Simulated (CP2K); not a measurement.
# PM3 run of C2H6Si (vinylsilane), part 2 of 2

CP2K 2026.2.

## 3. The distorted shape at the same level

run.inp reads:

```
&GLOBAL
 PROJECT run
 RUN_TYPE ENERGY
 PRINT_LEVEL MEDIUM
&END GLOBAL
&FORCE_EVAL
 METHOD QUICKSTEP
 &DFT
  &QS
   METHOD PM3
   EPS_DEFAULT 1.0E-10
   &SE
    &COULOMB
     CUTOFF [angstrom] 50
     RC_RANGE [angstrom] 0
    &END COULOMB
    &EXCHANGE
     CUTOFF [angstrom] 50
     RC_RANGE [angstrom] 0
    &END EXCHANGE
   &END SE
  &END QS
  &POISSON
   PERIODIC NONE
   POISSON_SOLVER ANALYTIC
  &END POISSON
  &SCF
   SCF_GUESS ATOMIC
   EPS_SCF 1.0E-06
   MAX_SCF 150
   ADDED_MOS 2
   &DIAGONALIZATION
    ALGORITHM STANDARD
   &END DIAGONALIZATION
   &MIXING
    METHOD DIRECT_P_MIXING
    ALPHA 0.4
   &END MIXING
  &END SCF
  &PRINT
   &MOMENTS
    PERIODIC F
    REFERENCE COM
    MAX_MOMENT 1
   &END MOMENTS
   &MO ON
    ENERGIES T
    OCCUPATION_NUMBERS T
    NDIGITS 6
    &EACH
     QS_SCF 0
    &END EACH
    ADD_LAST NUMERIC
   &END MO
   &HIRSHFELD OFF
   &END HIRSHFELD
  &END PRINT
 &END DFT
 &SUBSYS
  &CELL
   ABC 15.1 16.1 15.7
   PERIODIC NONE
  &END CELL
  &COORD
   C      6.356750     9.143153     6.655300
   C      6.999150     8.985453     7.809200
   Si     7.631050     7.340953     8.403700
   H      6.164750     8.305952     5.989700
   H      5.993750    10.111552     6.322100
   H      7.159850     9.864953     8.431200
   H      9.106250     7.379053     8.597400
   H      7.192695     5.988448     7.094095
   H      7.017250     6.978653     9.710300
  &END COORD
 &END SUBSYS
&END FORCE_EVAL
```

On the command line:

```sh
$ OMP_NUM_THREADS=1 cp2k.psmp -i run.inp > run.out 2>&1
```

What it wrote:

```text
CP2K| version string:                                       CP2K version 2026.2
 CP2K| Input file name                                                   run.inp

 GLOBAL| Basis set file name                                           BASIS_SET
 GLOBAL| Potential file name                                           POTENTIAL
 GLOBAL| Coordinate file name                                      __STD_INPUT__
 GLOBAL| Method name                                                        CP2K
 GLOBAL| Project name                                                        run
 GLOBAL| Run type                                                         ENERGY
 GLOBAL| FFT library                                                       FFTW3
 GLOBAL| Diagonalization library                                       ScaLAPACK
 GLOBAL| Global print level                                               MEDIUM
 GLOBAL| Total number of message passing processes                             1
 GLOBAL| Number of threads for this process                                    1
 GLOBAL| CPU model name                     Intel(R) Xeon(R) Processor @ 2.70GHz

 CELL| Volume [angstrom^3]:                                          3816.827000
 CELL| Vector a [angstrom]:      15.100     0.000     0.000   |a| =    15.100000
 CELL| Vector b [angstrom]:       0.000    16.100     0.000   |b| =    16.100000
 CELL| Vector c [angstrom]:       0.000     0.000    15.700   |c| =    15.700000
 CELL| Angle (b,c), alpha [degree]:                                    90.000000
 CELL| Angle (a,c), beta  [degree]:                                    90.000000
 CELL| Angle (a,b), gamma [degree]:                                    90.000000
 CELL| Numerically orthorhombic:                                             YES
 CELL| Periodicity                                                          NONE

 GENERATE|  Preliminary Number of Bonds generated:                             0
 GENERATE|  Achieved consistency in connectivity generation.

                                   2008 - 2015

 SEMIEMPIRICAL|                             Coulomb Integral cutoff/taper values
 SEMIEMPIRICAL| Cutoff [a.u.]                                             94.486
 SEMIEMPIRICAL| Taper  [a.u.]                                             94.486
 SEMIEMPIRICAL| Range  [a.u.]                                              0.000

 SEMIEMPIRICAL|                            Exchange Integral cutoff/taper values
 SEMIEMPIRICAL| Cutoff [a.u.]                                             94.486
 SEMIEMPIRICAL| Taper  [a.u.]                                             94.486
 SEMIEMPIRICAL| Range  [a.u.]                                              0.000

 ATOMIC KIND INFORMATION

  1. Atomic kind: C                                     Number of atoms:       2

     Orbital Basis Set                                             Carbon_STO-6G

       Number of orbital shell sets:                                           2
       Number of orbital shells:                                               2
       Number of primitive Cartesian functions:                               12
       Number of Cartesian basis functions:                                    4
       Number of spherical basis functions:                                    4
       Norm type:                                                              2

     AE Potential information for                                         Carbon
       Gaussian exponent of the core charge distribution:               3.373250
       Electronic configuration (s p d ...):                       2   2   0   0

  2. Atomic kind: Si                                    Number of atoms:       1

     Orbital Basis Set                                            Silicon_STO-6G

       Number of orbital shell sets:                                           2
       Number of orbital shells:                                               2
       Number of primitive Cartesian functions:                               12
       Number of Cartesian basis functions:                                    4
       Number of spherical basis functions:                                    4
       Norm type:                                                              2

     AE Potential information for                                        Silicon
       Gaussian exponent of the core charge distribution:               1.623245
       Electronic configuration (s p d ...):                       2   2   0   0

  3. Atomic kind: H                                     Number of atoms:       6

     Orbital Basis Set                                           Hydrogen_STO-6G

       Number of orbital shell sets:                                           1
       Number of orbital shells:                                               1
       Number of primitive Cartesian functions:                                6
       Number of Cartesian basis functions:                                    1
       Number of spherical basis functions:                                    1
       Norm type:                                                              2

     AE Potential information for                                       Hydrogen
       Gaussian exponent of the core charge distribution:              12.500000
       Electronic configuration (s p d ...):                       1   0   0   0

 MOLECULE KIND INFORMATION

 All atoms are their own molecule, skipping detailed information

 TOTAL NUMBERS AND MAXIMUM NUMBERS

  Total number of            - Atomic kinds:                                   3
                             - Atoms:                                          9
                             - Shell sets:                                    12
                             - Shells:                                        12
                             - Primitive Cartesian functions:                 72
                             - Cartesian basis functions:                     18
                             - Spherical basis functions:                     18

  Maximum angular momentum of the orbital basis functions:                     1

 MODULE QUICKSTEP: ATOMIC COORDINATES IN ANGSTROM

   Atom Kind Element         X             Y             Z       Z(eff)     Mass
      1    1 C     6      6.356750      9.143153      6.655300   4.0000  12.0107
      2    1 C     6      6.999150      8.985453      7.809200   4.0000  12.0107
      3    2 Si   14      7.631050      7.340953      8.403700   4.0000  28.0855
      4    3 H     1      6.164750      8.305952      5.989700   1.0000   1.0079
      5    3 H     1      5.993750     10.111552      6.322100   1.0000   1.0079
      6    3 H     1      7.159850      9.864953      8.431200   1.0000   1.0079
      7    3 H     1      9.106250      7.379053      8.597400   1.0000   1.0079
      8    3 H     1      7.192695      5.988448      7.094095   1.0000   1.0079
      9    3 H     1      7.017250      6.978653      9.710300   1.0000   1.0079

 SCF PARAMETERS         Density guess:                                    ATOMIC
                        --------------------------------------------------------
                        max_scf:                                             150
                        max_scf_history:                                       0
                        max_diis:                                              4
                        --------------------------------------------------------
                        eps_scf:                                        1.00E-06
                        eps_scf_history:                                0.00E+00
                        eps_diis:                                       1.00E-01
                        eps_eigval:                                     1.00E-05
                        --------------------------------------------------------
                        level_shift [a.u.]:                             0.000000
                        added MOs                                         2    0
                        --------------------------------------------------------
                        Mixing method:                           DIRECT_P_MIXING
                        --------------------------------------------------------
                        No outer SCF

 PW_GRID| Information for grid number                                          1
 PW_GRID| Cutoff [a.u.]                                                      1.0
 PW_GRID| spherical cutoff:                                                   NO
 PW_GRID|   Bounds   1             -7       7                Points:          15
 PW_GRID|   Bounds   2             -7       7                Points:          15
 PW_GRID|   Bounds   3             -7       7                Points:          15
 PW_GRID| Volume element (a.u.^3)   7.632         Volume (a.u.^3)     25757.2256
 PW_GRID| Grid span                                                    FULLSPACE

 POISSON| Solver                                                        ANALYTIC
 POISSON| Periodicity                                                       NONE

 Extrapolation method: initial_guess

 Number of electrons:                                                         18
 Number of occupied orbitals:                                                  9
 Number of molecular orbitals:                                                11

 Number of orbital functions:                                                 18
 Number of independent orbital functions:                                     18

 SCF WAVEFUNCTION OPTIMIZATION

  Step     Update method      Time    Convergence         Total energy    Change
  ------------------------------------------------------------------------------
     1 P_Mix/Diag. 0.40E+00    0.0     0.82518450       -10.0726391866 -1.01E+01
     2 P_Mix/Diag. 0.40E+00    0.0     0.50404918       -11.5446874497 -1.47E+00
     3 P_Mix/Diag. 0.40E+00    0.0     0.30602884       -12.6659903887 -1.12E+00
     4 P_Mix/Diag. 0.40E+00    0.0     0.18550216       -13.4258096038 -7.60E-01
     5 P_Mix/Diag. 0.40E+00    0.0     0.11241347       -13.9134877167 -4.88E-01
     6 P_Mix/Diag. 0.40E+00    0.0     0.06814782       -14.2177289009 -3.04E-01
     7 DIIS/Diag.  0.16E-02    0.0     0.04234949       -14.4045509100 -1.87E-01
     8 DIIS/Diag.  0.17E-03    0.0     0.00056497       -14.6911529091 -2.87E-01
     9 DIIS/Diag.  0.15E-03    0.0     0.00390025       -14.6911529418 -3.26E-08
    10 DIIS/Diag.  0.91E-03    0.0     0.00351596       -14.6911402340  1.27E-05
    11 DIIS/Diag.  0.95E-04    0.0     0.00030831       -14.6911529647 -1.27E-05
    12 DIIS/Diag.  0.27E-05    0.0     0.00000829       -14.6911531218 -1.57E-07
    13 DIIS/Diag.  0.89E-06    0.0     0.00000365       -14.6911531219 -1.27E-10
    14 DIIS/Diag.  0.27E-06    0.0     0.00000039       -14.6911531220 -1.52E-11

  *** SCF run converged in    14 steps ***

  Core-core repulsion energy [eV]:                            765.11063312360386
  Core Hamiltonian energy [eV]:                              -574.60980353355046
  Two-electron integral energy [eV]:                        -1180.53487297423430
  Electronic energy [eV]:                                   -1164.87724002066739

  Total energy [eV]:                                         -399.76660689706364

  Atomic reference energy [eV]:                               401.76532953922055
  Heat of formation [kcal/mol]:                                46.09164274398992

 MO| EIGENVALUES AND OCCUPATION NUMBERS
 MO|
 MO|  Index      Eigenvalue [a.u.]        Eigenvalue [eV]             Occupation
 MO|      1              -1.191809             -32.430764               2.000000
 MO|      2              -0.748287             -20.361915               2.000000
 MO|      3              -0.593097             -16.138985               2.000000
 MO|      4              -0.569348             -15.492735               2.000000
 MO|      5              -0.505151             -13.745855               2.000000
 MO|      6              -0.451726             -12.292085               2.000000
 MO|      7              -0.403180             -10.971076               2.000000
 MO|      8              -0.390580             -10.628231               2.000000
 MO|      9              -0.368893             -10.038083               2.000000
 MO|     10               0.009604               0.261333               0.000000
 MO|     11               0.038458               1.046498               0.000000
 MO| Sum:                                                              18.000000
 MO| E(Fermi):           -0.368893 a.u.        -10.038083 eV
 MO| Band gap:            0.378497 a.u.         10.299416 eV

 POPULATION ANALYSIS

  # Atom   Element   Kind        Atomic population                    Net charge
       1      C         1                 4.117270                     -0.117270
       2      C         1                 4.296517                     -0.296517
       3      Si        2                 3.550091                      0.449909
       4      H         3                 0.923664                      0.076336
       5      H         3                 0.929910                      0.070090
       6      H         3                 0.907264                      0.092736
       7      H         3                 1.106046                     -0.106046
       8      H         3                 1.063182                     -0.063182
       9      H         3                 1.106055                     -0.106055
 # Total charge                          18.000000                      0.000000

 SE_DIPOLE| Dipole type                                             non-periodic
 SE_DIPOLE| Moment [a.u.]           0.02661071      -0.09398771       0.01640802
 SE_DIPOLE| Moment [Debye]          0.06763767      -0.23889292       0.04170501
 SE_DIPOLE| Derivative [a.u.]       0.00000000       0.00000000       0.00000000

 ENERGY| Total FORCE_EVAL ( QS ) energy [hartree]            -14.691153121958703

 MEMORY| Estimated peak process memory [MiB]                                 187

 -------------------------------------------------------------------------------
 ----                             MULTIGRID INFO                            ----
 -------------------------------------------------------------------------------
 total grid count     :           930              cutoff [a.u.]            1.00

 -------------------------------------------------------------------------------
 -                                                                             -
 -                                T I M I N G                                  -
 -                                                                             -
 -------------------------------------------------------------------------------
 SUBROUTINE                       CALLS  ASD         SELF TIME        TOTAL TIME
                                MAXIMUM       AVERAGE  MAXIMUM  AVERAGE  MAXIMUM
 CP2K                                 1  1.0    0.008    0.008    0.076    0.076
 qs_energies                          1  2.0    0.000    0.000    0.056    0.056
 scf_env_do_scf                       1  3.0    0.000    0.000    0.052    0.052
 scf_env_do_scf_inner_loop           14  4.0    0.001    0.001    0.052    0.052
 qs_scf_new_mos                      14  5.0    0.000    0.000    0.038    0.038
 calculate_dm_sparse                 14  6.0    0.000    0.000    0.020    0.020
 cp_dbcsr_plus_fm_fm_t               14  7.0    0.000    0.000    0.020    0.020
 dbcsr_multiply_generic              14  8.0    0.001    0.001    0.014    0.014
 qs_ks_update_qs_env                 14  5.0    0.000    0.000    0.010    0.010
 rebuild_ks_matrix                   14  6.0    0.000    0.000    0.010    0.010
 build_se_fock_matrix                14  7.0    0.000    0.000    0.010    0.010
 qs_init_subsys                       1  2.0    0.001    0.001    0.008    0.008
 make_m2s                            28  9.0    0.001    0.001    0.008    0.008
 build_fock_matrix_coulomb           14  8.0    0.002    0.002    0.007    0.007
 dbcsr_complete_redistribute         42  8.3    0.003    0.003    0.007    0.007
 -------------------------------------------------------------------------------

 -------------------------------------------------------------------------------
```

It took 1.4 s on 1 thread of Intel Xeon at 2.70GHz, shared host; peak memory 0.18 GiB.

## 4. Summary of results

What follows sums up all 2 parts.

Level: PM3.

```
                                                          quantity          value
                                         first shape: total energy   -14.73214 Eh
                                        first shape: dipole moment         0.16 D
                                          first shape: HOMO energy      -10.00 eV
                                          first shape: LUMO energy        0.63 eV
                                        first shape: HOMO–LUMO gap       10.63 eV
                                    first shape: heat of formation  20.4 kcal/mol
                                     distorted shape: total energy   -14.69115 Eh
                                    distorted shape: dipole moment         0.25 D
                                      distorted shape: HOMO energy      -10.04 eV
                                      distorted shape: LUMO energy        0.26 eV
                                    distorted shape: HOMO–LUMO gap       10.30 eV
                                distorted shape: heat of formation  46.1 kcal/mol
energy change with the Si3–H8 bond stretched from 1.487 to 1.933 Å       1.115 eV
```

**Reading.** With the Si3–H8 bond stretched from 1.487 to 1.933 Å the energy rises by 1.12 eV (108 kJ/mol). The first shape isn't relaxed at this level, so the change isn't measured from a minimum.
